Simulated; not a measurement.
Results of PBEsol (plane waves, PAW) for hcp Ru.

Settings: plane-wave cutoff 520 eV, 30×30×16 k mesh (along the axes of the cell as run), Fermi–Dirac smearing of 0.0625 eV, no spin polarisation, scalar-relativistic PAW data made under PBE.

Computed at the level's own relaxed cell.

Hill averages of the elastic tensor: K = 346.8 GPa, G = 217.3 GPa. Volume 13.321 Å³/atom, mean atomic mass 101.070 u.

Q: Work out the density, the sound velocities of a polycrystal and the elastic Debye temperature, and Pugh's ratio at this level.

A: ρ = 1.66054 × 101.070/13.321 = 12.599 g/cm³. v_l = √[(K + 4G/3)/ρ] = 7.108 km/s and v_t = √(G/ρ) = 4.153 km/s. The mean follows from 3/v_m³ = 1/v_l³ + 2/v_t³: v_m = 4.606 km/s. Θ_D = (ħ/k_B) v_m (6π²/V)^(1/3) = 76.38 K Å s/km × 4.606 × 1.6443 Å⁻¹ = 578 K, counting all atoms of the cell. K/G = 1.60, to be set beside Pugh's rough bound of 1.75 between brittle and ductile metals.
